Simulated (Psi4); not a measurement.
# MgH2S (SMILES [MgH][SH]): HF/cc-pV(D+d)Z (density fitting)

Aim: the energy change on altering one bond length of MgH2S at HF/cc-pV(D+d)Z (density fitting), from 2 runs. 

Program for the calculation: Psi4 1.11.

3 further runs of the same task are left out: 2 that didn't finish, 1 set aside as unsound or not needed.

## (1) The molecule

MgH2S has 4 atoms, charge 0, and is taken as a singlet. As SMILES, `[MgH][SH]`. The coordinates come from a PBE0-D4/def2-TZVP relaxation.

Bond lengths: Mg1–S2 2.296 Å, Mg1–H3 1.694 Å, S2–H4 1.345 Å. Angles: Mg1–S2–H4 92.9°, S2–Mg1–H3 179.4°.

## (2) The response to a field at HF/cc-pV(D+d)Z (density fitting)

Contents of h2mgs.in:

```
memory 1.6 GB

molecule {
  Mg    -0.036000    -0.777000     0.271800
  S     -0.566100     1.000300    -1.081300
  H      0.342700    -2.097900     1.261800
  H      0.314900     1.814400    -0.472700
  symmetry c1
}

set reference rhf
set scf_type df

e = properties("hf/cc-pV(D+d)Z", properties=['dipole_polarizabilities'])
```

Command:

```
$ psi4 -n 1 h2mgs.in h2mgs.out
```

h2mgs.out:

```text
[...]
  Running in c1 symmetry.
[...]
  Nuclear repulsion =   58.881205300448080
[...]
  Multiplicity = 1
[...]
  Nalpha       = 15
  Nbeta        = 15
[...]
    Number of basis functions: 56
[...]
   @DF-RHF iter   1:  -598.29263884779402   -5.86041e-01   4.25418e-03 DIIS/ADIIS
[...]
   @DF-RHF iter   7:  -598.33747727758305   -9.09680e-08   8.80477e-07 DIIS
[...]
    Orbital Energies [Eh]
    ---------------------
    Doubly Occupied:
       1A    -91.916233     2A    -49.052512     3A     -8.919790
       4A     -6.601903     5A     -6.600162     6A     -6.598838
       7A     -3.793769     8A     -2.313933     9A     -2.313435
      10A     -2.310618    11A     -0.916684    12A     -0.515125
      13A     -0.425976    14A     -0.380501    15A     -0.355284
[...]
  @DF-RHF Final Energy:  -598.33747727758305
   => Energetics <=
    Nuclear Repulsion Energy =             58.8812053004480802
    One-Electron Energy =                -948.4078950555740448
    Two-Electron Energy =                 291.1892124775429238
    Total Energy =                       -598.3374772775830479
[...]
 Multipole Moments:
 ------------------------------------------------------------------------------------
     Multipole            Electronic (a.u.)      Nuclear  (a.u.)        Total (a.u.)
 ------------------------------------------------------------------------------------
 L = 1.  Multiply by 2.5417464519 to convert [e a0] to [Debye]
 Dipole X            :         -0.8937679            1.2056809            0.3119129
 Dipole Y            :          0.5026101           -0.6818549           -0.1792449
 Dipole Z            :         -1.1977082            1.6156548            0.4179465
 Magnitude           :                                                    0.5514506
[...]
```

Run time: 2.2 s. Hardware: 1 thread of Intel Xeon Platinum 8488C (Sapphire Rapids), shared host; peak memory 0.24 GiB.

## (3) The distorted shape at the same level

Contents of calc.in:

```
memory 1.6 GB

molecule m {
  0 1
  Mg    -0.388433    -1.102670     0.028338
  S     -0.918533     0.674630    -1.324762
  H     -0.009733    -2.423570     1.018338
  H      0.314900     1.814400    -0.472700
  symmetry c1
}

set {
  reference rhf
  scf_type df
}

e, wfn = properties("scf/cc-pV(D+d)Z", properties=['dipole_polarizabilities'], return_wfn=True)
```

Command:

```
$ psi4 -i calc.in -o calc.out -n 1
```

calc.out:

```text
[...]
  Running in c1 symmetry.
[...]
  Nuclear repulsion =   56.828326188210028
[...]
  Multiplicity = 1
[...]
  Nalpha       = 15
  Nbeta        = 15
[...]
    Number of basis functions: 56
[...]
   @DF-RHF iter   1:  -598.18927883853871   -7.47501e-01   5.04767e-03 DIIS/ADIIS
[...]
   @DF-RHF iter   8:  -598.26758006932653   -1.26130e-08   3.48269e-07 DIIS
[...]
    Orbital Energies [Eh]
    ---------------------
    Doubly Occupied:
       1A    -91.949988     2A    -49.054960     3A     -8.947021
       4A     -6.628517     5A     -6.626706     6A     -6.625369
       7A     -3.795915     8A     -2.316072     9A     -2.315641
      10A     -2.312860    11A     -0.876954    12A     -0.440087
      13A     -0.426718    14A     -0.384546    15A     -0.361555
[...]
  @DF-RHF Final Energy:  -598.26758006932653
   => Energetics <=
    Nuclear Repulsion Energy =             56.8283261882100277
    One-Electron Energy =                -944.0659759165697551
    Two-Electron Energy =                 288.9700696590332427
    Total Energy =                       -598.2675800693265273
[...]
 Multipole Moments:
 ------------------------------------------------------------------------------------
     Multipole            Electronic (a.u.)      Nuclear  (a.u.)        Total (a.u.)
 ------------------------------------------------------------------------------------
 L = 1.  Multiply by 2.5417464519 to convert [e a0] to [Debye]
 Dipole X            :         -1.3292170            1.5243403            0.1951233
 Dipole Y            :          0.0789015           -0.3873938           -0.3084924
 Dipole Z            :         -1.4892415            1.8357859            0.3465444
 Magnitude           :                                                    0.5033226
[...]
```

Run time: 2.2 s. Hardware: 1 thread of Intel Xeon Platinum 8488C (Sapphire Rapids), shared host; peak memory 0.24 GiB.

## (4) What came out

Level: HF/cc-pV(D+d)Z (density fitting).

| quantity | value |
| --- | --- |
| first shape: total energy | -598.33748 Eh |
| first shape: dipole moment | 1.40 D |
| first shape: HOMO energy | -9.67 eV |
| first shape: LUMO energy | 1.28 eV |
| first shape: HOMO–LUMO gap | 10.95 eV |
| first shape: mean static polarisability | 38.7 bohr³ |
| distorted shape: total energy | -598.26758 Eh |
| distorted shape: dipole moment | 1.28 D |
| distorted shape: HOMO energy | -9.84 eV |
| distorted shape: LUMO energy | 0.89 eV |
| distorted shape: HOMO–LUMO gap | 10.73 eV |
| distorted shape: mean static polarisability | 45.1 bohr³ |
| energy change with the S2–H4 bond stretched from 1.345 to 1.883 Å | 1.902 eV |

In words: With the S2–H4 bond stretched from 1.345 to 1.883 Å the energy rises by 1.90 eV (44 kcal/mol). The first shape isn't relaxed at this level, so the change isn't measured from a minimum.
